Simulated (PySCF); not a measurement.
Simulated outer-valence photoelectron spectrum of `C(Cl)=C1CC1`. Level of theory: EOM-IP-CCSD/aug-cc-pVDZ in PySCF, restricted Hartree–Fock reference, 9 core orbitals frozen, non-relativistic, gas phase, PBE0-D3(BJ)/def2-SVP geometry.

Each root has a Gaussian of 0.3 eV full width with its one-hole share as area; cross sections and vibrations are left out, and the highest printed point is 100.

```csv
ionisation energy (eV),intensity
9.0,2
9.2,36
9.4,63
9.6,9
9.8,0
10.0,0
10.2,0
10.4,0
10.6,1
10.8,22
11.0,100
11.2,84
11.4,24
11.6,66
11.8,29
12.0,1
12.2,0
12.4,15
12.6,66
12.8,25
13.0,2
13.2,31
13.4,65
13.6,12
13.8,0
14.0,0
14.2,0
14.4,0
14.6,1
14.8,21
15.0,67
15.2,18
15.4,0
15.6,0
15.8,0
16.0,0
16.2,5
16.4,53
16.6,44
16.8,3
```

**Question.** Where are the maxima, and how many lines lie under the curve?

**Answer.** 7 maxima, at 9.3, 11.1, 11.6, 12.6, 13.4, 15.0 and 16.5 eV, from 8 lines. At this width some lines have no maximum of their own.

**Question.** List the lines with their holes.

**Answer.** 
```
E (eV)  leading hole (HF orbital)  area  Koopmans (eV)
  9.35                       HOMO  0.96           9.66
 11.00                     HOMO-1  0.95          12.03
 11.16                     HOMO-2  0.95          12.12
 11.63                     HOMO-3  0.95          12.61
 12.62                     HOMO-4  0.94          13.63
 13.36                     HOMO-5  0.95          14.43
 14.99                     HOMO-6  0.94          16.18
 16.48                     HOMO-7  0.93          17.95
```

The widest gap, 1.65 eV, lies between 9.35 and 11.00 eV. Only orbitals with −ε under 21 eV, eight at most, were ionised, so the high end of the curve may lack lines.

The PySCF run behind this (10 atoms in its input) took 1.9 min (wall time) on one thread (processor not recorded).
